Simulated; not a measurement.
**Redistribution: C4H7N + CH2F2O → C3H5NO + C2H4F2**

Species: C4H7N `CCCC#N`, singlet; CH2F2O `OC(F)F`, singlet; C3H5NO (3-hydroxypropionitrile) `N#CCCO`, singlet; C2H4F2 `CC(F)F`, singlet. The partners trade CH3 for OH; both sit on C, so the bond types are kept.

Shapes, held fixed at every level: PBE0-D4/def2-TZVP. Flexible molecules stand in one conformer, not always the lowest. Programs: an electronic-structure code. The zero-point and thermal change to 298 K, harmonic and unscaled (PBE0-D4/def2-TZVP), is -0.3 kJ/mol.

```
                level                   kind  ΔH(298 K) (kJ/mol)  less CCSD(T)/CBS estimate core time (sum over the molecules)
  B3LYP-D4/def2-TZVPP          global hybrid               +44.9                       -1.5                               32 s
  BHLYP-D4/def2-TZVPP          global hybrid               +47.0                       +0.6                               22 s
   PBE0-D4/def2-TZVPP          global hybrid               +49.8                       +3.4                               23 s
r2SCAN0-D4/def2-TZVPP          global hybrid               +51.4                       +5.0                               35 s
    B2PLYP/def2-TZVPP          double hybrid               +46.4                        0.0                               42 s
   CCSD(T)/def2-TZVPP  coupled cluster or CI               +49.3                       +2.9                             15 min
      CCSD/def2-TZVPP  coupled cluster or CI               +48.6                       +2.2                                  –
 CCSD(T)/CBS estimate  coupled cluster or CI               +46.4                        0.0                             19 min
```

The highest level, CCSD(T)/CBS estimate, gives ΔH(298 K) = +46.4 kJ/mol; the levels span +44.9 to +51.4. The column of differences is taken from that level and isn't an error. No measured value is set beside it here. The CBS estimate extrapolates MP2 from def2-TZVPP and def2-QZVPP and adds CCSD(T) − MP2 in the triple-zeta set, cores frozen. Core time is wall time times threads, on shared x86 and Arm servers, and rough.

Timing: 28 of the runs behind this (inputs of 6 to 12 atoms) took 1.4 s to 2.7 min of wall time each (median 3.3 s), on 2 to 4 threads of Arm Neoverse V1 (where recorded). Among them: BHLYP-D4/def2-TZVPP single point (4 runs), 1.4 to 2.8 s each; PBE0-D4/def2-TZVPP single point (4 runs), 1.4 to 2.9 s each; B3LYP-D4/def2-TZVPP single point (4 runs), 1.8 to 4.3 s each; r2SCAN0-D4/def2-TZVPP single point (4 runs), 2.1 to 4.4 s each; CCSD(T)/def2-TZVPP single point (4 runs), 18 s to 2.7 min each; PBE0-D4/def2-TZVP vibrational analysis (4 runs), 39 s to 2.4 min each. This isn't a like-for-like benchmark. Some hosts were shared with other jobs. The program was a development build.
